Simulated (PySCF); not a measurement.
# CCSDT/STO-6G run of BH3F− (SMILES [BH3-]F)

What is the energy change on altering one bond length of BH3F− at CCSDT/STO-6G? Input form: a Python script.

The calculation is run with PySCF 2.14.0.

11 further runs of the same task are left out: 3 that didn't finish, 8 set aside as unsound or not needed.

### Step 1. Starting point

The species is BH3F− (5 atoms), meant as a singlet with charge -1. SMILES: `[BH3-]F`. Geometry: relaxed at GFN2-xTB.

Bond lengths: B1–F2 1.447 Å, B1–H3 1.227 Å, B1–H4 1.228 Å, B1–H5 1.228 Å. Angles: F2–B1–H3 108.4°, F2–B1–H4 108.4°, F2–B1–H5 108.4°, H3–B1–H4 110.7°, H3–B1–H5 110.5°, H4–B1–H5 110.5°.

### Step 2. A single-point energy at CCSDT/STO-6G

Input file job.py:

```python
from pyscf import gto, cc

system = gto.M(
    atom=[
    ('B', (-0.035750, 0.029280, -0.033890)),
    ('F', (0.855550, -0.717910, 0.826970)),
    ('H', (-1.067340, 0.264210, 0.588100)),
    ('H', (-0.274560, -0.651290, -1.027540)),
    ('H', (0.522090, 1.075700, -0.353640)),
],
    spin=0,
    basis='sto-6g',
    max_memory=1860,
    charge=-1,
    verbose=3,
)

mf = system.RHF()
mf.conv_tol = 1e-10
mf.kernel()
if not mf.converged:
    mf = mf.newton().run(mf.mo_coeff, mf.mo_occ)

mycc = cc.CCSDT(mf, frozen=2)
mycc.kernel()
e_tot = mycc.e_tot
print('Final energy', e_tot)
```

On the command line:

```
$ OMP_NUM_THREADS=1 python job.py
```

The program printed:

```text
converged SCF energy = -125.235840743148
_make_eris_incore_RCCSDT

WARN: A large `blksize` is being used, which may cause large memory consumption
      for storing contraction intermediates. If memory is sufficient, consider using
      `pyscf.cc.rccsdt_highm.RCCSDT` instead.

RCCSDT converged
E(RCCSDT) = -125.3122002191243   E_corr = -0.07635947597667338
E_corr(same-spin) = -0.00387672473505655
E_corr(oppo-spin) = -0.0724827512416168
Final energy -125.31220021912425
```

Wall time 1.1 s (1 thread of Arm Neoverse V1, shared host); peak memory 0.12 GiB.

### Step 3. The distorted shape

Input file run.py:

```python
from pyscf import gto, scf, cc

molecule = gto.M(
    atom='''
B   -0.147312  -0.179993   0.030057
F    0.743988  -0.927183   0.890917
H   -1.178902   0.054937   0.652047
H   -0.386122  -0.860563  -0.963593
H    0.522090   1.075700  -0.353640
''',
    charge=-1,
    spin=0,
    basis='sto-6g',
    verbose=3,
    max_memory=1860,
)

calc0 = scf.RHF(molecule)
calc0.conv_tol = 1e-10
calc0.kernel()
if not calc0.converged:
    calc0 = calc0.newton().run(calc0.mo_coeff, calc0.mo_occ)

mycc = cc.CCSDT(calc0, frozen=2)
mycc.kernel()
energy = mycc.e_tot
print(f'total energy: {energy:.8f} hartree')
```

On the command line:

```
$ OMP_NUM_THREADS=1 python run.py
```

The program printed:

```text
converged SCF energy = -125.205524853535
_make_eris_incore_RCCSDT

WARN: A large `blksize` is being used, which may cause large memory consumption
      for storing contraction intermediates. If memory is sufficient, consider using
      `pyscf.cc.rccsdt_highm.RCCSDT` instead.

RCCSDT converged
E(RCCSDT) = -125.2903116041669   E_corr = -0.08478675063224744
E_corr(same-spin) = -0.00454182075470839
E_corr(oppo-spin) = -0.0802449298775391
total energy: -125.29031160 hartree
```

Wall time 0.99 s (1 thread of Arm Neoverse V1, shared host); peak memory 0.1 GiB.

### Step 4. Summary of results

At CCSDT/STO-6G, 2 core orbitals frozen:

| quantity | value |
| --- | --- |
| first shape: total energy | -125.31220 Eh |
| first shape: HOMO energy (Hartree–Fock orbitals) | -1.05 eV |
| first shape: LUMO energy (Hartree–Fock orbitals) | 26.30 eV |
| first shape: HOMO–LUMO gap (to an unbound level, set by the basis) | 27.35 eV |
| first shape: correlation energy (2 core orbitals frozen) | -76.4 mEh |
| first shape: T1 diagnostic | 0.006 |
| distorted shape: total energy | -125.29031 Eh |
| distorted shape: HOMO energy (Hartree–Fock orbitals) | -0.69 eV |
| distorted shape: LUMO energy (Hartree–Fock orbitals) | 23.40 eV |
| distorted shape: HOMO–LUMO gap (to an unbound level, set by the basis) | 24.08 eV |
| distorted shape: correlation energy (2 core orbitals frozen) | -84.8 mEh |
| distorted shape: T1 diagnostic | 0.007 |
| energy change with the B1–H5 bond stretched from 1.228 to 1.474 Å | 0.596 eV |

**Reading.** With the B1–H5 bond stretched from 1.228 to 1.474 Å the energy rises by 0.60 eV (57.5 kJ/mol). The first shape isn't relaxed at this level, so the change isn't measured from a minimum. The minimal basis adds a large error of its own.
